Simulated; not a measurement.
# Nudged elastic band run: CH₅N

Input:

```yaml
crystal:
  periodic: [false, false, false]
  atoms:
    - { symbol: C, position_ang: [-0.4769, -0.139426, -0.282835] }
    - { symbol: "N", position_ang: [0.802649, 0.390828, 0.172783] }
    - { symbol: H, position_ang: [-0.9855, -0.805469, 0.426084] }
    - { symbol: H, position_ang: [-0.328971, -0.690085, -1.211534] }
    - { symbol: H, position_ang: [-1.15069, 0.68718, -0.507187] }
    - { symbol: H, position_ang: [1.452103, -0.361513, 0.372108] }
    - { symbol: H, position_ang: [0.68731, 0.918485, 1.030571] }
basis:
  gaussian: { orbitals: def2-mTZVP }
hamiltonian:
  xc: cam_b3lyp
  dispersion: d4
neb:
  order_check: false
  images: 7
  f_tol: 0.05
  max_iterations: 60
  final_atoms:
    - { symbol: C, position_ang: [-0.86564015, -0.44236733, -0.14434593] }
    - { symbol: "N", position_ang: [0.58371585, 0.09237893, -0.05776221] }
    - { symbol: H, position_ang: [-1.14259487, -0.61880089, 0.90063122] }
    - { symbol: H, position_ang: [0.89354479, 0.29182697, -1.00503241] }
    - { symbol: H, position_ang: [-1.44457336, 0.42342001, -0.48369518] }
    - { symbol: H, position_ang: [1.17146901, -0.66827937, 0.27237339] }
    - { symbol: H, position_ang: [0.80407973, 0.92182169, 0.51782112] }
  initial_path:
    images:
      - { positions_ang: [[-0.4769, -0.139426, -0.282835], [0.802649, 0.390828, 0.172783], [-0.9855, -0.805469, 0.426084], [-0.328971, -0.690085, -1.211534], [-1.15069, 0.68718, -0.507187], [1.452103, -0.361513, 0.372108], [0.68731, 0.918485, 1.030571]] }
      - { positions_ang: [[-0.51873895, -0.16684436, -0.26035611], [0.77750672, 0.35505516, 0.13771342], [-1.01373241, -0.78960832, 0.48921684], [-0.17306507, -0.57973322, -1.1888369], [-1.18258678, 0.66228918, -0.50121588], [1.41874199, -0.39991509, 0.35237625], [0.69187551, 0.91875665, 0.97109239]] }
      - { positions_ang: [[-0.56057789, -0.19426273, -0.23787722], [0.75236444, 0.31928232, 0.10264383], [-1.04196482, -0.77374764, 0.55234969], [-0.01715915, -0.46938144, -1.1661398], [-1.21448356, 0.63739836, -0.49524477], [1.38538097, -0.43831718, 0.3326445], [0.69644101, 0.9190283, 0.91161377]] }
      - { positions_ang: [[-0.60241684, -0.22168109, -0.21539833], [0.72722216, 0.28350948, 0.06757425], [-1.07019723, -0.75788696, 0.61548253], [0.13874678, -0.35902965, -1.1434427], [-1.24638034, 0.61250754, -0.48927365], [1.35201996, -0.47671927, 0.31291275], [0.70100652, 0.91929995, 0.85213516]] }
      - { positions_ang: [[-0.64425578, -0.24909945, -0.19291944], [0.70207988, 0.24773663, 0.03250467], [-1.09842964, -0.74202628, 0.67861537], [0.2946527, -0.24867787, -1.1207456], [-1.27827712, 0.58761673, -0.48330254], [1.31865894, -0.51512136, 0.29318099], [0.70557203, 0.9195716, 0.79265655]] }
      - { positions_ang: [[-0.69960188, -0.29741642, -0.18077606], [0.67248887, 0.20889721, 0.00993795], [-1.10947095, -0.71121993, 0.73411933], [0.44437572, -0.11355166, -1.0918173], [-1.31985118, 0.54656755, -0.4834007], [1.28186146, -0.55341086, 0.28797909], [0.73019896, 0.92013412, 0.72394769]] }
      - { positions_ang: [[-0.75494797, -0.34573339, -0.16863268], [0.64289787, 0.17005778, -0.01262877], [-1.12051226, -0.68041359, 0.7896233], [0.59409874, 0.02157455, -1.06288901], [-1.36142524, 0.50551837, -0.48349886], [1.24506397, -0.59170036, 0.28277719], [0.75482588, 0.92069665, 0.65523883]] }
      - { positions_ang: [[-0.81029406, -0.39405036, -0.15648931], [0.61330686, 0.13121835, -0.03519549], [-1.13155356, -0.64960724, 0.84512726], [0.74382176, 0.15670076, -1.03396071], [-1.4029993, 0.46446919, -0.48359702], [1.20826649, -0.62998987, 0.27757529], [0.77945281, 0.92125917, 0.58652998]] }
      - { positions_ang: [[-0.86564015, -0.44236733, -0.14434593], [0.58371585, 0.09237893, -0.05776221], [-1.14259487, -0.61880089, 0.90063122], [0.89354479, 0.29182697, -1.00503241], [-1.44457336, 0.42342001, -0.48369518], [1.17146901, -0.66827937, 0.27237339], [0.80407973, 0.92182169, 0.51782112]] }
```

Run as:

```bash
$ dft run input.yaml --threads 1 --pin off --max-ram 2048MiB --backend cpu --events-out ev --progress --plain --runs-dir out
```

Output, in part (warnings, iteration lines, the closing report on the highest movable image, with atoms numbered from 0):

```
NEB end point (image 0): max|allowed force component| = 1.331e-2 eV/Å (the criterion of neb.relax_end_points is 1.000e-2)
NEB end point (image 8): max|allowed force component| = 7.784e-3 eV/Å (the criterion of neb.relax_end_points is 1.000e-2)
NEB iter   1: max|band force component| = 2.535e0 eV/Å  barrier→ = 4.1619 eV  barrier← = 1.2669 eV  Δτ_max = 0.1752 Å  (216 SCF iters)
NEB iter   2: max|band force component| = 1.118e0 eV/Å  barrier→ = 3.9487 eV  barrier← = 1.0537 eV  Δτ_max = 0.1256 Å  (186 SCF iters)
NEB iter   3: max|band force component| = 6.855e-1 eV/Å  barrier→ = 3.8500 eV  barrier← = 0.9549 eV  Δτ_max = 0.0889 Å  (190 SCF iters)
NEB iter   4: max|band force component| = 3.695e-1 eV/Å  barrier→ = 3.8116 eV  barrier← = 0.9166 eV  CI = image 5  Δτ_max = 0.1014 Å  (183 SCF iters)
NEB iter   5: max|band force component| = 5.461e-1 eV/Å  barrier→ = 3.8111 eV  barrier← = 0.9160 eV  CI = image 5  Δτ_max = 0.0291 Å  (179 SCF iters)
NEB iter   6: max|band force component| = 1.700e-1 eV/Å  barrier→ = 3.8081 eV  barrier← = 0.9131 eV  CI = image 5  Δτ_max = 0.0343 Å  (172 SCF iters)
NEB iter   7: max|band force component| = 8.406e-2 eV/Å  barrier→ = 3.8068 eV  barrier← = 0.9117 eV  CI = image 5  Δτ_max = 0.0189 Å  (168 SCF iters)
NEB iter   8: max|band force component| = 6.643e-2 eV/Å  barrier→ = 3.8063 eV  barrier← = 0.9113 eV  CI = image 5  Δτ_max = 0.0126 Å  (167 SCF iters)
NEB iter   9: max|band force component| = 4.753e-2 eV/Å  barrier→ = 3.8061 eV  barrier← = 0.9111 eV  CI = image 5  Δτ_max = 0.0000 Å  (331 SCF iters)
Total energy: -2603.95300478 eV, -95.6935079029 hartree
Atom 0 at    -0.805984    -0.278964    -0.281152 Å, force    -0.003911     0.012379    -0.011324 eV/Å
Atom 1 at     0.725022     0.161117     0.060254 Å, force    -0.005942    -0.022631     0.015890 eV/Å
Atom 2 at    -1.139678    -0.949947     0.506033 Å, force     0.007011     0.001248     0.002442 eV/Å
Atom 3 at     0.424619    -0.122674    -0.984080 Å, force    -0.000741     0.005661    -0.004995 eV/Å
Atom 4 at    -1.363161     0.653644    -0.243330 Å, force    -0.000204    -0.003385     0.003434 eV/Å
Atom 5 at     1.255141    -0.559045     0.530730 Å, force     0.006860     0.002682     0.003707 eV/Å
Atom 6 at     0.904042     1.095870     0.411535 Å, force    -0.003072     0.004045    -0.009154 eV/Å
Dipole moment:     0.552177     0.267229     0.425967 e Å
```

It converged. Neighbouring images differ by up to 1.8 eV, so the band resolves the path poorly. A vibrational analysis at the climbing image gives one clearly imaginary mode, 1572i cm⁻¹: a first-order saddle point. The orbitals stay closed-shell, which can raise the energy where a bond breaks towards radicals; this wasn't checked here.

Final band (atoms are numbered from 1 in the order of the input):

```
image  path coordinate (Å)  energy (eV)  C1–H4 (Å)  N2–H4 (Å)
    0                 0.00         0.00       1.09       2.09
    1                 0.36         0.02       1.09       2.09
    2                 0.72         0.17       1.08       2.01
    3                 1.08         1.00       1.08       1.76
    4                 1.44         2.78       1.17       1.43
    5                 1.80         3.81       1.43       1.12
    6                 2.21         3.30       1.82       1.01
    7                 2.61         2.94       2.07       1.01
    8                 3.01         2.90       2.09       1.02
```

Run time: 57 s on 1 thread of Intel(R) Xeon(R) Platinum 8488C (Sapphire Rapids), on a shared host, peak memory 0.12 GiB.
